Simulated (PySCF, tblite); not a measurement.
# C₂H₄O₃, a solvent cluster: NMR shifts, interaction energy, infrared bands, spin-spin couplings and core binding energies, part 2 of 3

tblite 0.8.0 and PySCF 2.14.0. Atoms count from 0, parts from 1. The steps go on from the part before.

## (6) Interaction energy: PBE0-D3(BJ)/def2-TZVPD

The job: settings as JSON, then the geometry in Å.

```
{"job": {"kind": "inter", "xc": "PBE0", "basis": "def2-TZVPD", "disp": "d3bj"}, "charge": 0, "multiplicity": 1, "parts": [{"atoms": "0-2", "charge": 0, "multiplicity": 1}, {"atoms": "3-8", "charge": 0, "multiplicity": 1}]}
O     -1.202306     0.273788     0.446661
C     -0.076557     0.115294     0.214198
O      1.034098    -0.072019    -0.060777
C     -0.470576     2.098202     3.222981
O      0.541985     1.582390     2.391866
H     -1.428933     1.783731     2.791497
H     -0.406129     1.701942     4.250405
H     -0.453263     3.200400     3.263216
H      1.405788     1.825421     2.730170
```

Method: PBE0-D3(BJ)/def2-TZVPD interaction energy, counterpoise and uncorrected, gas phase.

The program printed:

```text
part 1, own basis, geometry of the cluster
coarse grid: 3264 points
cycle   1  E = -188.3413815678  dE =  6.362e-01  |g| = 8.430e-01  |ddm| = 1.641e+00
cycle   2  E = -188.1000901871  dE =  2.413e-01  |g| = 1.476e+00  |ddm| = 1.072e+00
cycle   3  E = -188.4667827455  dE = -3.667e-01  |g| = 2.707e-02  |ddm| = 6.457e-01
cycle   4  E = -188.4668820966  dE = -9.935e-05  |g| = 1.149e-02  |ddm| = 2.896e-02
cycle   5  E = -188.4669047109  dE = -2.261e-05  |g| = 4.339e-03  |ddm| = 7.980e-03
cycle   6  E = -188.4669060778  dE = -1.367e-06  |g| = 3.278e-03  |ddm| = 3.261e-03
cycle   7  E = -188.4669080077  dE = -1.930e-06  |g| = 1.775e-04  |ddm| = 1.523e-03
final grid: 33624 points
cycle   8  E = -188.4670286920  dE = -4.308e-06  |g| = 9.833e-03  |ddm| = 3.610e-02
cycle   9  E = -188.4670005518  dE =  2.814e-05  |g| = 1.630e-02  |ddm| = 1.027e-02
cycle  10  E = -188.4670438538  dE = -4.330e-05  |g| = 4.277e-04  |ddm| = 6.823e-03
cycle  11  E = -188.4670438837  dE = -2.990e-08  |g| = 1.776e-04  |ddm| = 3.160e-04
cycle  12  E = -188.4670438871  dE = -3.444e-09  |g| = 1.117e-04  |ddm| = 1.245e-04
cycle  13  E = -188.4670438894  dE = -2.270e-09  |g| = 2.168e-06  |ddm| = 5.154e-05
cycle  14  E = -188.4670438894  dE = -3.411e-13  |g| = 4.031e-07  |ddm| = 2.205e-06
converged SCF energy = -188.4670438894

part 2, own basis, geometry of the cluster
coarse grid: 4656 points
cycle   1  E = -115.5785410189  dE =  5.977e-02  |g| = 5.880e-01  |ddm| = 1.555e+00
cycle   2  E = -115.4897414885  dE =  8.880e-02  |g| = 9.180e-01  |ddm| = 8.430e-01
cycle   3  E = -115.6414106776  dE = -1.517e-01  |g| = 4.555e-02  |ddm| = 4.754e-01
cycle   4  E = -115.6417399938  dE = -3.293e-04  |g| = 1.819e-02  |ddm| = 3.322e-02
cycle   5  E = -115.6418109477  dE = -7.095e-05  |g| = 4.951e-03  |ddm| = 1.220e-02
cycle   6  E = -115.6418161912  dE = -5.243e-06  |g| = 3.213e-04  |ddm| = 3.568e-03
final grid: 43904 points
cycle   7  E = -115.6393176904  dE = -2.401e-05  |g| = 6.995e-03  |ddm| = 6.578e-02
cycle   8  E = -115.6393106874  dE =  7.003e-06  |g| = 9.401e-03  |ddm| = 8.055e-03
cycle   9  E = -115.6393268066  dE = -1.612e-05  |g| = 8.691e-04  |ddm| = 4.338e-03
cycle  10  E = -115.6393269491  dE = -1.424e-07  |g| = 1.459e-04  |ddm| = 5.562e-04
cycle  11  E = -115.6393269536  dE = -4.498e-09  |g| = 1.715e-05  |ddm| = 1.130e-04
cycle  12  E = -115.6393269536  dE = -5.184e-11  |g| = 2.200e-06  |ddm| = 2.000e-05
converged SCF energy = -115.6393269536

part 1, own basis, relaxed alone
coarse grid: 3264 points
cycle   1  E = -188.3416536015  dE =  6.362e-01  |g| = 8.422e-01  |ddm| = 1.642e+00
cycle   2  E = -188.1014426977  dE =  2.402e-01  |g| = 1.474e+00  |ddm| = 1.074e+00
cycle   3  E = -188.4667612150  dE = -3.653e-01  |g| = 2.695e-02  |ddm| = 6.467e-01
cycle   4  E = -188.4668612033  dE = -9.999e-05  |g| = 1.108e-02  |ddm| = 2.903e-02
cycle   5  E = -188.4668849312  dE = -2.373e-05  |g| = 1.800e-03  |ddm| = 7.480e-03
cycle   6  E = -188.4668854004  dE = -4.692e-07  |g| = 2.142e-04  |ddm| = 1.166e-03
final grid: 33624 points
cycle   7  E = -188.4672290825  dE = -4.621e-06  |g| = 1.027e-02  |ddm| = 3.643e-02
cycle   8  E = -188.4671982412  dE =  3.084e-05  |g| = 1.705e-02  |ddm| = 1.063e-02
cycle   9  E = -188.4672456806  dE = -4.744e-05  |g| = 3.854e-04  |ddm| = 7.140e-03
cycle  10  E = -188.4672457086  dE = -2.799e-08  |g| = 8.428e-05  |ddm| = 2.817e-04
cycle  11  E = -188.4672457086  dE = -3.013e-11  |g| = 8.439e-05  |ddm| = 7.167e-05
cycle  12  E = -188.4672457099  dE = -1.289e-09  |g| = 3.187e-06  |ddm| = 3.859e-05
cycle  13  E = -188.4672457099  dE = -9.095e-13  |g| = 4.419e-07  |ddm| = 2.726e-06
converged SCF energy = -188.4672457099

part 2, own basis, relaxed alone
coarse grid: 4656 points
cycle   1  E = -115.5791803876  dE =  6.207e-02  |g| = 5.864e-01  |ddm| = 1.556e+00
cycle   2  E = -115.4912797159  dE =  8.790e-02  |g| = 9.144e-01  |ddm| = 8.428e-01
cycle   3  E = -115.6417430462  dE = -1.505e-01  |g| = 4.542e-02  |ddm| = 4.750e-01
cycle   4  E = -115.6420709943  dE = -3.279e-04  |g| = 1.801e-02  |ddm| = 3.324e-02
cycle   5  E = -115.6421404051  dE = -6.941e-05  |g| = 4.970e-03  |ddm| = 1.212e-02
cycle   6  E = -115.6421456933  dE = -5.288e-06  |g| = 3.240e-04  |ddm| = 3.602e-03
final grid: 43904 points
cycle   7  E = -115.6393353051  dE = -2.421e-05  |g| = 6.999e-03  |ddm| = 6.106e-02
cycle   8  E = -115.6393282289  dE =  7.076e-06  |g| = 9.415e-03  |ddm| = 7.706e-03
cycle   9  E = -115.6393443338  dE = -1.610e-05  |g| = 8.595e-04  |ddm| = 4.352e-03
cycle  10  E = -115.6393444727  dE = -1.389e-07  |g| = 1.488e-04  |ddm| = 5.501e-04
cycle  11  E = -115.6393444774  dE = -4.728e-09  |g| = 1.640e-05  |ddm| = 9.871e-05
cycle  12  E = -115.6393444775  dE = -4.658e-11  |g| = 2.289e-06  |ddm| = 1.506e-05
converged SCF energy = -115.6393444775

cluster
final grid: 77528 points
cycle   1  E = -304.1101637960  dE = -2.018e-03  |g| = 2.358e-02  |ddm| = 4.015e-01
cycle   2  E = -304.1100773819  dE =  8.641e-05  |g| = 3.435e-02  |ddm| = 3.885e-02
cycle   3  E = -304.1102797339  dE = -2.024e-04  |g| = 5.522e-03  |ddm| = 1.742e-02
cycle   4  E = -304.1102835848  dE = -3.851e-06  |g| = 2.702e-03  |ddm| = 3.701e-03
cycle   5  E = -304.1102847522  dE = -1.167e-06  |g| = 1.016e-03  |ddm| = 1.693e-03
cycle   6  E = -304.1102849411  dE = -1.889e-07  |g| = 1.299e-04  |ddm| = 7.099e-04
cycle   7  E = -304.1102849445  dE = -3.416e-09  |g| = 3.176e-05  |ddm| = 1.100e-04
cycle   8  E = -304.1102849448  dE = -2.210e-10  |g| = 7.430e-06  |ddm| = 2.313e-05
converged SCF energy = -304.1102849448

part 1 in the basis of the cluster
final grid: 77528 points
cycle   1  E = -188.4670778513  dE = -3.372e-05  |g| = 3.313e-04  |ddm| = 1.628e-01
cycle   2  E = -188.4670778983  dE = -4.705e-08  |g| = 5.273e-05  |ddm| = 5.769e-03
cycle   3  E = -188.4670778977  dE =  5.740e-10  |g| = 8.359e-05  |ddm| = 2.673e-04
cycle   4  E = -188.4670778989  dE = -1.125e-09  |g| = 8.261e-06  |ddm| = 3.767e-05
cycle   5  E = -188.4670778989  dE = -8.669e-12  |g| = 5.286e-06  |ddm| = 6.059e-06
converged SCF energy = -188.4670778989

part 2 in the basis of the cluster
final grid: 77528 points
cycle   1  E = -115.6393842284  dE = -5.849e-05  |g| = 5.322e-04  |ddm| = 3.465e-01
cycle   2  E = -115.6393843697  dE = -1.413e-07  |g| = 2.063e-04  |ddm| = 1.340e-02
cycle   3  E = -115.6393843697  dE =  1.410e-11  |g| = 2.165e-04  |ddm| = 6.135e-04
cycle   4  E = -115.6393843775  dE = -7.820e-09  |g| = 1.935e-05  |ddm| = 1.879e-04
cycle   5  E = -115.6393843776  dE = -7.316e-11  |g| = 3.343e-06  |ddm| = 1.635e-05
converged SCF energy = -115.6393843776

Interaction energy (kcal/mol)
  counterpoise       -3.309
  uncorrected        -3.367
  dispersion part    -0.910
  deformation         0.138
  binding            -3.171

Decomposition of the uncorrected value (kcal/mol)
  electrostatic      -5.143
  Pauli               4.029
  orbital            -1.343
  dispersion         -0.910

Charge of each part in the cluster: -0.009 0.009
```

It took 43 s on 1 thread of Arm Neoverse N1, shared host; peak memory 0.63 GiB.

Counterpoise interaction energy: -3.31 kcal/mol.

## (7) Interaction energy: MP2/def2-TZVPD

The job: settings as JSON, then the geometry in Å.

```
{"job": {"kind": "inter", "xc": "MP2", "basis": "def2-TZVPD"}, "charge": 0, "multiplicity": 1, "parts": [{"atoms": "0-2", "charge": 0, "multiplicity": 1}, {"atoms": "3-8", "charge": 0, "multiplicity": 1}]}
O     -1.202306     0.273788     0.446661
C     -0.076557     0.115294     0.214198
O      1.034098    -0.072019    -0.060777
C     -0.470576     2.098202     3.222981
O      0.541985     1.582390     2.391866
H     -1.428933     1.783731     2.791497
H     -0.406129     1.701942     4.250405
H     -0.453263     3.200400     3.263216
H      1.405788     1.825421     2.730170
```

Method: MP2/def2-TZVPD interaction energy, counterpoise and uncorrected, gas phase.

The program printed:

```text
part 1, own basis, geometry of the cluster
final grid: 33624 points
cycle   1  E = -187.5996639084  dE =  6.658e-01  |g| = 7.774e-01  |ddm| = 1.559e+00
cycle   2  E = -187.6661570871  dE = -6.649e-02  |g| = 5.527e-01  |ddm| = 6.370e-01
cycle   3  E = -187.7160092055  dE = -4.985e-02  |g| = 4.523e-02  |ddm| = 2.890e-01
cycle   4  E = -187.7164850126  dE = -4.758e-04  |g| = 1.178e-02  |ddm| = 4.081e-02
cycle   5  E = -187.7165413103  dE = -5.630e-05  |g| = 2.522e-03  |ddm| = 1.084e-02
cycle   6  E = -187.7165447909  dE = -3.481e-06  |g| = 6.082e-04  |ddm| = 3.934e-03
cycle   7  E = -187.7165449117  dE = -1.208e-07  |g| = 2.469e-04  |ddm| = 8.298e-04
cycle   8  E = -187.7165449229  dE = -1.121e-08  |g| = 7.657e-05  |ddm| = 1.486e-04
cycle   9  E = -187.7165449242  dE = -1.342e-09  |g| = 6.949e-06  |ddm| = 5.412e-05
cycle  10  E = -187.7165449242  dE = -2.029e-11  |g| = 5.571e-07  |ddm| = 1.049e-05
converged SCF energy = -187.7165449242

part 2, own basis, geometry of the cluster
final grid: 43904 points
cycle   1  E = -115.0460412944  dE =  5.558e-02  |g| = 4.739e-01  |ddm| = 1.452e+00
cycle   2  E = -115.0807911687  dE = -3.475e-02  |g| = 2.739e-01  |ddm| = 4.371e-01
cycle   3  E = -115.0931020972  dE = -1.231e-02  |g| = 3.971e-02  |ddm| = 1.292e-01
cycle   4  E = -115.0935022828  dE = -4.002e-04  |g| = 8.707e-03  |ddm| = 3.517e-02
cycle   5  E = -115.0935268749  dE = -2.459e-05  |g| = 2.130e-03  |ddm| = 8.072e-03
cycle   6  E = -115.0935286491  dE = -1.774e-06  |g| = 6.121e-04  |ddm| = 3.375e-03
cycle   7  E = -115.0935288437  dE = -1.947e-07  |g| = 1.503e-04  |ddm| = 1.278e-03
cycle   8  E = -115.0935288588  dE = -1.506e-08  |g| = 2.645e-05  |ddm| = 2.696e-04
cycle   9  E = -115.0935288593  dE = -4.615e-10  |g| = 5.229e-06  |ddm| = 8.372e-05
converged SCF energy = -115.0935288593

part 1, own basis, relaxed alone
final grid: 33624 points
cycle   1  E = -187.6000657543  dE =  6.663e-01  |g| = 7.771e-01  |ddm| = 1.560e+00
cycle   2  E = -187.6665423664  dE = -6.648e-02  |g| = 5.520e-01  |ddm| = 6.370e-01
cycle   3  E = -187.7162754012  dE = -4.973e-02  |g| = 4.522e-02  |ddm| = 2.893e-01
cycle   4  E = -187.7167505552  dE = -4.752e-04  |g| = 1.177e-02  |ddm| = 4.079e-02
cycle   5  E = -187.7168066960  dE = -5.614e-05  |g| = 2.515e-03  |ddm| = 1.078e-02
cycle   6  E = -187.7168101633  dE = -3.467e-06  |g| = 5.755e-04  |ddm| = 3.924e-03
cycle   7  E = -187.7168102846  dE = -1.213e-07  |g| = 1.156e-04  |ddm| = 8.416e-04
cycle   8  E = -187.7168102885  dE = -3.862e-09  |g| = 1.314e-05  |ddm| = 1.065e-04
cycle   9  E = -187.7168102885  dE = -6.838e-11  |g| = 1.832e-06  |ddm| = 1.948e-05
converged SCF energy = -187.7168102885

part 2, own basis, relaxed alone
final grid: 43904 points
cycle   1  E = -115.0461712610  dE =  5.899e-02  |g| = 4.729e-01  |ddm| = 1.453e+00
cycle   2  E = -115.0808514752  dE = -3.468e-02  |g| = 2.725e-01  |ddm| = 4.369e-01
cycle   3  E = -115.0930367848  dE = -1.219e-02  |g| = 3.975e-02  |ddm| = 1.287e-01
cycle   4  E = -115.0934370234  dE = -4.002e-04  |g| = 8.732e-03  |ddm| = 3.512e-02
cycle   5  E = -115.0934617766  dE = -2.475e-05  |g| = 2.139e-03  |ddm| = 8.122e-03
cycle   6  E = -115.0934635702  dE = -1.794e-06  |g| = 6.165e-04  |ddm| = 3.401e-03
cycle   7  E = -115.0934637671  dE = -1.969e-07  |g| = 1.503e-04  |ddm| = 1.292e-03
cycle   8  E = -115.0934637821  dE = -1.501e-08  |g| = 2.631e-05  |ddm| = 2.702e-04
cycle   9  E = -115.0934637825  dE = -4.530e-10  |g| = 5.169e-06  |ddm| = 8.302e-05
converged SCF energy = -115.0934637825

cluster
final grid: 7912 points
cycle   1  E = -302.8129841385  dE = -1.546e-03  |g| = 1.751e-02  |ddm| = 3.507e-01
cycle   2  E = -302.8131067695  dE = -1.226e-04  |g| = 7.839e-03  |ddm| = 5.013e-02
cycle   3  E = -302.8131248170  dE = -1.805e-05  |g| = 3.889e-03  |ddm| = 9.470e-03
cycle   4  E = -302.8131301513  dE = -5.334e-06  |g| = 7.240e-04  |ddm| = 6.386e-03
cycle   5  E = -302.8131304345  dE = -2.832e-07  |g| = 2.896e-04  |ddm| = 1.315e-03
cycle   6  E = -302.8131304708  dE = -3.624e-08  |g| = 1.428e-04  |ddm| = 5.093e-04
cycle   7  E = -302.8131304774  dE = -6.621e-09  |g| = 3.390e-05  |ddm| = 1.468e-04
cycle   8  E = -302.8131304781  dE = -7.061e-10  |g| = 1.050e-05  |ddm| = 6.251e-05
converged SCF energy = -302.8131304781

part 1 in the basis of the cluster
final grid: 7912 points
cycle   1  E = -187.7165760836  dE = -3.056e-05  |g| = 1.044e-03  |ddm| = 1.551e-01
cycle   2  E = -187.7165765235  dE = -4.399e-07  |g| = 1.448e-04  |ddm| = 1.672e-02
cycle   3  E = -187.7165765337  dE = -1.019e-08  |g| = 1.513e-05  |ddm| = 2.352e-03
cycle   4  E = -187.7165765338  dE = -6.304e-11  |g| = 8.425e-06  |ddm| = 9.158e-05
converged SCF energy = -187.7165765338

part 2 in the basis of the cluster
final grid: 7912 points
cycle   1  E = -115.0935774214  dE = -4.806e-05  |g| = 1.430e-03  |ddm| = 3.137e-01
cycle   2  E = -115.0935784066  dE = -9.853e-07  |g| = 2.370e-04  |ddm| = 3.740e-02
cycle   3  E = -115.0935784391  dE = -3.243e-08  |g| = 3.436e-05  |ddm| = 5.767e-03
cycle   4  E = -115.0935784394  dE = -3.212e-10  |g| = 1.735e-05  |ddm| = 1.726e-04
converged SCF energy = -115.0935784394

Interaction energy (kcal/mol)
  counterpoise       -3.065
  uncorrected        -3.681
  dispersion part     0.000
  deformation         0.105
  binding            -2.960

Decomposition of the uncorrected value (kcal/mol)
  electrostatic      -5.796
  Pauli               4.941
  orbital            -1.062
  dispersion          0.000
  correlation        -1.763

Charge of each part in the cluster: -0.007 0.007
```

Wall time 13 s (1 thread of Arm Neoverse N1, shared host); peak memory 0.49 GiB.

Counterpoise interaction energy: -3.07 kcal/mol.

## (8) Infrared spectrum: PBE0-D3(BJ)/def2-SVPD

The job: settings as JSON, then the geometry in Å.

```
{"job": {"kind": "irdft", "xc": "PBE0", "basis": "def2-SVPD", "disp": "d3bj", "grid": 2}, "charge": 0, "multiplicity": 1, "parts": [{"atoms": "0-2", "charge": 0, "multiplicity": 1}, {"atoms": "3-8", "charge": 0, "multiplicity": 1}]}
O     -1.202306     0.273788     0.446661
C     -0.076557     0.115294     0.214198
O      1.034098    -0.072019    -0.060777
C     -0.470576     2.098202     3.222981
O      0.541985     1.582390     2.391866
H     -1.428933     1.783731     2.791497
H     -0.406129     1.701942     4.250405
H     -0.453263     3.200400     3.263216
H      1.405788     1.825421     2.730170
```

Method: PBE0-D3(BJ)/def2-SVPD harmonic vibrations by differences of gradients, gas phase.

The program printed:

```text
coarse grid: 7912 points
cycle   1  E = -303.5514792773  dE =  6.644e-01  |g| = 9.452e-01  |ddm| = 3.481e+00
cycle   2  E = -303.2813939227  dE =  2.701e-01  |g| = 1.559e+00  |ddm| = 1.856e+00
cycle   3  E = -303.7189498979  dE = -4.376e-01  |g| = 5.225e-02  |ddm| = 1.218e+00
cycle   4  E = -303.7192380571  dE = -2.882e-04  |g| = 3.839e-02  |ddm| = 6.749e-02
cycle   5  E = -303.7195057465  dE = -2.677e-04  |g| = 7.687e-03  |ddm| = 3.040e-02
cycle   6  E = -303.7195159793  dE = -1.023e-05  |g| = 2.324e-03  |ddm| = 6.715e-03
cycle   7  E = -303.7195169904  dE = -1.011e-06  |g| = 8.664e-04  |ddm| = 2.391e-03
final grid: 77528 points
cycle   8  E = -303.7789899739  dE = -8.406e-06  |g| = 1.202e-02  |ddm| = 4.609e-02
cycle   9  E = -303.7789512695  dE =  3.870e-05  |g| = 1.903e-02  |ddm| = 2.271e-02
cycle  10  E = -303.7790162191  dE = -6.495e-05  |g| = 1.819e-03  |ddm| = 1.413e-02
cycle  11  E = -303.7790168521  dE = -6.330e-07  |g| = 4.914e-04  |ddm| = 1.605e-03
cycle  12  E = -303.7790168969  dE = -4.482e-08  |g| = 1.235e-04  |ddm| = 4.474e-04
cycle  13  E = -303.7790168996  dE = -2.683e-09  |g| = 4.243e-05  |ddm| = 1.174e-04
cycle  14  E = -303.7790168999  dE = -3.109e-10  |g| = 1.153e-05  |ddm| = 3.454e-05
converged SCF energy = -303.7790168999

mode    cm-1     km/mol
  1      31.0      7.56
  2      68.4      1.97
  3      80.1      9.60
  4     106.3      0.96
  5     158.0      0.95
  6     317.0    112.90
  7     661.7     66.49
  8     687.9     30.31
  9    1067.0     63.25
 10    1116.9     61.83
 11    1174.8      0.48
 12    1347.4     20.94
 13    1410.1      0.85
 14    1451.4      1.30
 15    1470.7      3.94
 16    1482.4      6.68
 17    2498.3    665.74
 18    3019.2     62.17
 19    3091.7     39.31
 20    3158.6     11.88
 21    3925.2     50.90
```

Wall time 12 min (1 thread of Arm Neoverse N1, shared host); peak memory 0.67 GiB.

The strongest bands and the atoms that carry them:

| cm⁻¹ | km/mol | atoms |
| --- | --- | --- |
| 317 | 112.9 | H8 79 % |
| 662 | 66.5 | C1 71 %, O0 14 %, O2 14 % |
| 1067 | 63.2 | H8 39 %, H5 28 %, H6 10 %, H7 10 % |
| 1117 | 61.8 | C3 46 %, O4 42 % |
| 2498 | 665.7 | C1 73 %, O2 14 %, O0 13 % |
| 3019 | 62.2 | H6 43 %, H7 43 %, H5 11 % |

Strongest bands of the parts alone (cm⁻¹, km/mol): part 1: 684 (33), 684 (33), 2501 (717); part 2: 297 (114), 1064 (70), 3010 (64).

On forming the cluster at 298.15 K and 1 atm (harmonic, kcal/mol): zero-point energy +0.69, all enthalpy terms beyond the electronic energy +0.98, −TΔS +7.20.

[end of part 2 of 3]
